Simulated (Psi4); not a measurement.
**AlSiH5O (SMILES [AlH2][O][SiH3]): a chain of runs**

Wanted: a series of 10 runs (PBE-D4/def2-SVP, PBE0-D4/def2-TZVP, PBE-D4/def2-TZVPP, r2SCAN-D4/def2-TZVPP, B3LYP-D4/def2-TZVPP, PBE0-D4/def2-TZVPP, wB97M-V/def2-TZVPP, CCSD(T)/def2-TZVPP, and more) of AlSiH5O. 

Program for the calculation: Psi4 1.11.

**1. The molecule**

AlSiH5O has 8 atoms, charge 0, and is taken as a singlet. As SMILES, `[AlH2][O][SiH3]`. The shape comes from a force field and isn't a relaxed structure. The run starts from this shape.

Bond lengths: Al1–O2 1.791 Å, O2–Si3 1.732 Å, Al1–H4 1.485 Å, Al1–H5 1.730 Å, Si3–H6 1.494 Å, Si3–H7 1.437 Å, Si3–H8 1.484 Å. Angles: Al1–O2–Si3 100.3°, O2–Al1–H4 124.6°, O2–Al1–H5 121.0°, O2–Si3–H6 106.4°, O2–Si3–H7 111.6°, O2–Si3–H8 116.4°, H4–Al1–H5 114.3°, H6–Si3–H7 107.1°, H6–Si3–H8 104.0°, H7–Si3–H8 110.6°.

**2. A geometry optimisation at PBE-D4/def2-SVP (density fitting) (run 1)**

alh5osi.py reads:

```python
import psi4

psi4.set_memory(3300000000)
psi4.set_num_threads(2)
psi4.core.set_output_file('alh5osi.out', False)

m = psi4.geometry("""
0 1
Al    -0.854993     0.801994    -0.948413
O      0.353341    -0.515896    -1.056004
Si     0.686244    -0.766939     0.625193
H     -2.324737     0.596475    -0.903936
H     -0.369172     2.462266    -0.986859
H      1.698225    -1.863846     0.694812
H     -0.478341    -1.220195     1.334033
H      1.328987     0.360215     1.344759
units angstrom
symmetry c1
""")

psi4.set_options({
    'basis': 'def2-SVP',
    'scf_type': 'df',
    'geom_maxiter': 60,
    'max_force_g_convergence': 0.0005,
})

E, wfn = psi4.optimize("pbe-d4", return_wfn=True)
print('E =', round(E, 9))
print(m.to_string(dtype='xyz', units='Angstrom'))
```

The run is started by

```bash
python alh5osi.py
```

alh5osi.out:

```text
gradient() will perform analytic gradient computation.

   => Loading Basis Set <=

    Name: DEF2-SVP
    Role: ORBITAL
    Keyword: BASIS

   => PBE-D4(BJ,EEQ)ATM: Empirical Dispersion <=

        a1 =       0.385750
        a2 =       4.806885
       alp =      16.000000
        s6 =       1.000000
        s8 =       0.959481
        s9 =       1.000000
        ga =       3.000000
        gc =       2.000000
        wf =       6.000000

         ---------------------------------------------------------
                                   SCF
                              RKS Reference
                        2 Threads,   3147 MiB Core
         ---------------------------------------------------------

  ==> Geometry <==

    Molecular point group: c1
    Full point group: C1

    Geometry (in Angstrom), charge = 0, multiplicity = 1:

       Center              X                  Y                   Z               Mass
    ------------   -----------------  -----------------  -----------------  -----------------
         AL          -0.876514301388     0.903737465561    -0.639238495114    26.981538530000
         O            0.331819698612    -0.414152534439    -0.746829495114    15.994914619570
         SI           0.664722698612    -0.665195534439     0.934367504886    27.976926534650
[... 4 lines of this table left out ...]
         H            1.307465698612     0.461958465561     1.653933504886     1.007825032230

  Running in c1 symmetry.

  Rotational constants: A =      0.64578  B =      0.13334  C =      0.12099 [cm^-1]
  Rotational constants: A =  19359.93293  B =   3997.42619  C =   3627.28017 [MHz]
  Nuclear repulsion =  143.628912486521926

  Charge       = 0
  Multiplicity = 1
  Electrons    = 40
  Nalpha       = 20
  Nbeta        = 20

  ==> Algorithm <==

  SCF Algorithm Type is DF.
  DIIS enabled.
  MOM disabled.
  Fractional occupation disabled.
  Guess Type is SAD.
  Energy threshold   = 1.00e-08
  Density threshold  = 1.00e-08
  Integral threshold = 1.00e-12

  ==> Primary Basis <==

  Basis Set: DEF2-SVP
    Blend: DEF2-SVP
    Number of shells: 37
    Number of basis functions: 75
    Number of Cartesian functions: 78
    Spherical Harmonics?: true
    Max angular momentum: 2

  ==> DFT Potential <==

   => LibXC <=

    Version 7.1.2

   => Composite Functional: PBE-D4BJEEQATM <=

    PBE GGA Exchange-Correlation Functional

    Deriv               =              1
    GGA                 =           TRUE
    Meta                =          FALSE

    Exchange Hybrid     =          FALSE
    MP2 Hybrid          =          FALSE

   => Exchange Functionals <=

    1.0000     XC_GGA_X_PBE

   => Correlation Functionals <=

    1.0000     XC_GGA_C_PBE

   => LibXC Density Thresholds  <==

    XC_GGA_C_PBE:  1.00E-12
    XC_GGA_X_PBE:  1.00E-15

   => Molecular Quadrature <=

    Radial Scheme          =       TREUTLER
    Pruning Scheme         =           NONE
    Nuclear Scheme         =       TREUTLER

    Blocking Scheme        =         OCTREE
    BS radius alpha        =              1
    Pruning alpha          =              1
    Radial Points          =             75
    Spherical Points       =            302
    Total Points           =         173685
    Total Blocks           =           1350
    Max Points             =            256
    Max Functions          =             74
    Weights Tolerance      =       1.00E-15

   => Loading Basis Set <=

    Name: (DEF2-SVP AUX)
    Role: JKFIT
    Keyword: DF_BASIS_SCF

  ==> Integral Setup <==

  DFHelper Memory: AOs need 0.020 GiB; user supplied 2.009 GiB.
  SCF_SUBTYPE=INCORE selected. In-core MEM_DF algorithm will be used.
  Using in-core AOs.

  ==> MemDFJK: Density-Fitted J/K Matrices <==

    J tasked:                   Yes
    K tasked:                    No
    wK tasked:                   No
    Memory [MiB]:              2056
    Algorithm:                 Core
    Schwarz Cutoff:           1E-12
    Mask sparsity (%):       1.3867
    Fitting Condition:        1E-10

   => Auxiliary Basis Set <=

  Basis Set: (DEF2-SVP AUX)
    Blend: DEF2-UNIVERSAL-JKFIT
    Number of shells: 131
    Number of basis functions: 423
    Number of Cartesian functions: 503
    Spherical Harmonics?: true
    Max angular momentum: 4

  Cached 100.0% of DFT collocation blocks in 0.296 [GiB].

  Minimum eigenvalue in the overlap matrix is 1.0117238220E-02.
  Reciprocal condition number of the overlap matrix is 2.1523826018E-03.
    Using symmetric orthogonalization.

  ==> Pre-Iterations <==

  SCF Guess: Superposition of Atomic Densities via on-the-fly atomic UHF (no occupation information).

   -------------------------
    Irrep   Nso     Nmo
   -------------------------
     A         75      75
   -------------------------
    Total      75      75
   -------------------------

  ==> Iterations <==

                           Total Energy        Delta E     RMS |[F,P]|

[... 1 line left out ...]
   @DF-RKS iter   1:  -609.33666471496781   -3.08687e-01   9.73612e-03 ADIIS/DIIS
[... 6 lines left out ...]
   @DF-RKS iter   8:  -609.57462699713801   -5.39916e-07   2.50092e-06 DIIS
[... 42 lines left out ...]
    Nuclear Repulsion Energy =            143.6289124865219264
[... 20 lines left out ...]
 Dipole X            :         -0.8077327            0.5921361           -0.2155966
[... 132 lines left out ...]
	  Convergence Criteria              o    5.00e-04 *             o             o             o~
[... 132 lines left out ...]
   @DF-RKS iter   4:  -609.59015543701082   -1.59440e-04   1.60368e-05 DIIS
[... 12 lines left out ...]
    Final Occupation by Irrep:
[... 14 lines left out ...]
    VV10 Nonlocal Energy =                  0.0000000000000000
[... 110 lines left out ...]
	Measures of convergence in internal coordinates in au.
[... 111 lines left out ...]
   @DF-RKS iter   2:  -609.59512689388828   -7.26566e-05   2.17662e-04 ADIIS/DIIS
[... 6 lines left out ...]
   @DF-RKS iter   9:  -609.59531849348070   -1.36424e-12   2.13975e-09 DIIS
[... 20 lines left out ...]
    DFT Exchange-Correlation Energy =     -49.6156293812272366
[... 62 lines left out ...]
    Weights Tolerance      =       1.00E-15
[... 165 lines left out ...]
   @DF-RKS iter   0:  -609.59690700931776   -6.09597e+02   1.35126e-03
[... 6 lines left out ...]
   @DF-RKS iter   7:  -609.59812985129770   -1.27329e-10   3.39961e-08 DIIS
[... 20 lines left out ...]
    Two-Electron Energy =                 425.4456328971638754
[... 20 lines left out ...]
 Dipole Z            :         -3.2323892            3.2712395            0.0388503
[... 206 lines left out ...]
                           Total Energy        Delta E     RMS |[F,P]|
[... 7 lines left out ...]
   @DF-RKS iter   6:  -609.60125070191191   -7.38908e-09   1.70763e-07 DIIS
[... 20 lines left out ...]
    One-Electron Energy =               -1124.3111419782399025
[... 20 lines left out ...]
 Dipole Y            :          0.9830453           -0.8252027            0.1578426
[... 170 lines left out ...]
    Weights Tolerance      =       1.00E-15
[... 43 lines left out ...]
   @DF-RKS iter   5:  -609.60435004746671   -2.96622e-07   1.91452e-06 DIIS
[... 20 lines left out ...]
    Nuclear Repulsion Energy =            138.4392604861700704
[... 20 lines left out ...]
 Dipole X            :         -1.2956844            1.1402784           -0.1554061
[... 101 lines left out ...]
	  Convergence Criteria              o    5.00e-04 *             o             o             o
[... 112 lines left out ...]
   @DF-RKS iter   4:  -609.60630968519183   -3.60627e-05   1.03191e-05 DIIS
[... 12 lines left out ...]
    Final Occupation by Irrep:
[... 14 lines left out ...]
    VV10 Nonlocal Energy =                  0.0000000000000000
[... 110 lines left out ...]
	Measures of convergence in internal coordinates in au.
[... 111 lines left out ...]
   @DF-RKS iter   2:  -609.60726701815406   -3.09402e-05   8.76894e-05 DIIS
[... 6 lines left out ...]
  Energy and wave function converged.
[... 20 lines left out ...]
    Empirical Dispersion Energy =          -0.0047871930809809
[... 109 lines left out ...]
	                                 ==> Convergence Check <==
[... 118 lines left out ...]
   @DF-RKS iter   1:  -609.60786225286631    3.61285e-03   1.22153e-04 ADIIS/DIIS
[... 6 lines left out ...]
   @DF-RKS iter   8:  -609.60792368687044   -3.18323e-12   3.20016e-09 DIIS
[... 20 lines left out ...]
    DFT Exchange-Correlation Energy =     -49.6156711990775108
[... 62 lines left out ...]
    Weights Tolerance      =       1.00E-15
[... 148 lines left out ...]
   @DF-RKS iter   4:  -609.60809035356988   -3.96748e-06   2.85117e-06 DIIS
[... 17 lines left out ...]
  @DF-RKS Final Energy:  -609.60809038777904
[... 9 lines left out ...]
    Total Energy =                       -609.6080903877790433
[... 114 lines left out ...]
	   Step    Total Energy     Delta E     Max Force     RMS Force      Max Disp      RMS Disp   ~
[... 107 lines left out ...]
   @DF-RKS iter   3:  -609.60811878663162   -2.36323e-04   1.71861e-05 DIIS
[... 12 lines left out ...]
    Final Occupation by Irrep:
[... 14 lines left out ...]
    VV10 Nonlocal Energy =                  0.0000000000000000
[... 110 lines left out ...]
	Measures of convergence in internal coordinates in au.
[... 100 lines left out ...]
   @DF-RKS iter   2:  -609.60812097135931    3.69962e-05   1.45980e-04 ADIIS/DIIS
[... 6 lines left out ...]
  Energy and wave function converged.
[... 19 lines left out ...]
    Virtual:

      21A     -0.069058    22A     -0.022004    23A      0.023641
      24A      0.042246    25A      0.055099    26A      0.056514
      27A      0.064489    28A      0.096522    29A      0.103562
[... 14 lines of this table left out ...]
      72A      2.549843    73A      2.660162    74A      2.690003
      75A      3.092457

    Final Occupation by Irrep:
              A
    DOCC [    20 ]
    NA   [    20 ]
    NB   [    20 ]

  @DF-RKS Final Energy:  -609.60817180403876

   => Energetics <=

    Nuclear Repulsion Energy =            137.4282456874697971
    One-Electron Energy =               -1118.2735697989055552
    Two-Electron Energy =                 420.8611968176662685
    DFT Exchange-Correlation Energy =     -49.6192584663259879
    Empirical Dispersion Energy =          -0.0047860439433583
    VV10 Nonlocal Energy =                  0.0000000000000000
    Total Energy =                       -609.6081718040387614

Computation Completed

Properties will be evaluated at   0.000000,   0.000000,   0.000000 [a0]

Properties computed using the SCF density matrix

 Multipole Moments:

 ------------------------------------------------------------------------------------
     Multipole            Electronic (a.u.)      Nuclear  (a.u.)        Total (a.u.)
 ------------------------------------------------------------------------------------

 L = 1.  Multiply by 2.5417464519 to convert [e a0] to [Debye]
 Dipole X            :         -1.6488728            1.6052935           -0.0435793
 Dipole Y            :          1.7586781           -1.7109992            0.0476789
 Dipole Z            :         -1.9915042            1.9602277           -0.0312765
 Magnitude           :                                                    0.0717681

 ------------------------------------------------------------------------------------

	total time  =         12 seconds =       0.20 minutes

         ------------------------------------------------------------
                                   SCF GRAD
         ------------------------------------------------------------

  ==> Geometry <==

    Molecular point group: c1
    Full point group: C1

    Geometry (in Angstrom), charge = 0, multiplicity = 1:

       Center              X                  Y                   Z               Mass
    ------------   -----------------  -----------------  -----------------  -----------------
         AL          -0.942272764381     1.013620875514    -1.050791427520    26.981538530000
         O            0.002144005785    -0.007011905721    -0.050539881862    15.994914619570
         SI           0.880154320381    -0.944716640847     1.005255931424    27.976926534650
[... 4 lines of this table left out ...]
         H            1.786829007247    -0.083738338603     1.845553562665     1.007825032230

  Nuclear repulsion =  137.428245687469797

   => Molecular Quadrature <=

    Radial Scheme          =       TREUTLER
    Pruning Scheme         =           NONE
    Nuclear Scheme         =       TREUTLER

    Blocking Scheme        =         OCTREE
    BS radius alpha        =              1
    Pruning alpha          =              1
    Radial Points          =             75
    Spherical Points       =            302
    Total Points           =         173990
    Total Blocks           =           1359
    Max Points             =            256
    Max Functions          =             74
    Weights Tolerance      =       1.00E-15

  -Total Gradient:
     Atom            X                  Y                   Z
    ------   -----------------  -----------------  -----------------
       1        0.000134544580     0.000055020201     0.000252982072
       2        0.000082658334    -0.000084898224    -0.000391396583
       3        0.000438285557    -0.000349799831     0.000367333848
[... 4 lines of this table left out ...]
       8       -0.000084693276     0.000063448349     0.000067185170

	total time  =          4 seconds =       0.07 minutes

    			-----------------------------------------

    			 OPTKING 3.0: for geometry optimizations

    			        with contributions from

    			-----------------------------------------

	                            ===> Fragment 1 <==

	 Z (Atomic Numbers)          Masses                          Geom
	      13.000000            26.981539         -1.78063746  1.91546585 -1.98570801
	       8.000000            15.994915          0.00405158 -0.01325058 -0.09550654
	      14.000000            27.976927          1.66325061 -1.78525572  1.89965840
[... 4 lines of this table left out ...]
	       1.000000             1.007825          3.37661746 -0.15824253  3.48759078

	 - Coordinate -           - BOHR/RAD -       - ANG/DEG -
	 R(1,2)           =         3.236962           1.712927
	 R(1,3)           =         6.375875           3.373968
	 R(1,4)           =         3.013828           1.594849
[... 26 lines of this table left out ...]
	 l(1,2,3)         =         3.141593         180.000000

	        --- Internal Coordinate Step in ANG or DEG, aJ/ANG or AJ/DEG ---
	-------------------------------------------------------------------------------
	           Coordinate      Previous         Force          Change          New
	           ----------      --------        ------          ------        ------
	               R(1,2)       1.71293       -0.00030        0.00001       1.71293
	               R(1,3)       3.37397       -0.00142        0.00113       3.37510
	               R(1,4)       1.59485       -0.00204       -0.00118       1.59367
[... 26 lines of this table left out ...]
	             l(1,2,3)     180.00000        0.00000       -0.01159     179.98841
	-------------------------------------------------------------------------------

	                                 ==> Convergence Check <==

	Measures of convergence in internal coordinates in au.

	Criteria marked as inactive (o), active & met (*), and active & unmet ( ).

	----------------------------------------------------------------------------------------------
	   Step    Total Energy     Delta E     Max Force     RMS Force      Max Disp      RMS Disp
	----------------------------------------------------------------------------------------------
	  Convergence Criteria              o    5.00e-04 *             o             o             o
	----------------------------------------------------------------------------------------------
	     3    -609.60817180   -5.16e-05 o    4.74e-04 *    1.57e-04 o    3.83e-02 o    9.22e-03 o  ~
	----------------------------------------------------------------------------------------------

Next Geometry in Ang
	Fragment 1 (Ang)

	   Al  -0.9429209841   1.0146602423  -1.0518050467
	    O  -0.0110227076   0.0104626430  -0.0235561867
	   Si   0.8779082959  -0.9423622716   1.0087611312
[... 4 lines of this table left out ...]
	    H   1.7829378341  -0.0916045303   1.8609228271

    Final optimized geometry and variables:
    Molecular point group: c1
    Full point group: C1

    Geometry (in Angstrom), charge = 0, multiplicity = 1:

    AL          -0.942272764381     1.013620875514    -1.050791427520
    O            0.002144005785    -0.007011905721    -0.050539881862
    SI           0.880154320381    -0.944716640847     1.005255931424
[... 4 lines of this table left out ...]
    H            1.786829007247    -0.083738338603     1.845553562665

[set-up sections that repeat, and orbital energies of the middle runs, are left out above]
```

Run time: 3.5 min. Hardware: 2 threads of AMD EPYC (Zen 3), shared host; peak memory 0.69 GiB.

The path in brief:

| step | energy from the first frame kept (eV) | largest force (eV/Å) |
| --- | --- | --- |
| 0 | 0.0000 | 2.7896 |
| 1 | -0.4226 | 1.2413 |
| 2 | -0.5630 | 0.6029 |
| 3 | -0.6395 | 0.4190 |
| 4 | -0.7245 | 0.2481 |
| 5 | -0.8088 | 0.5154 |
| 6 | -0.8621 | 0.7516 |
| 7 | -0.8891 | 0.5241 |
| 8 | -0.9060 | 0.1832 |
| 9 | -0.9106 | 0.2296 |
| 10 | -0.9114 | 0.0919 |
| 11 | -0.9128 | 0.0345 |

After the run. Bond lengths: Al1–O2 1.713 Å, O2–Si3 1.663 Å, Al1–H4 1.595 Å, Al1–H5 1.594 Å, Si3–H6 1.505 Å, Si3–H7 1.507 Å, Si3–H8 1.506 Å. Angles: Al1–O2–Si3 176.3°, O2–Al1–H4 117.9°, O2–Al1–H5 117.8°, O2–Si3–H6 109.7°, O2–Si3–H7 110.4°, O2–Si3–H8 110.5°, H4–Al1–H5 124.2°, H6–Si3–H7 109.0°, H6–Si3–H8 108.9°, H7–Si3–H8 108.4°.

(Part 1 of 3 ends here.)
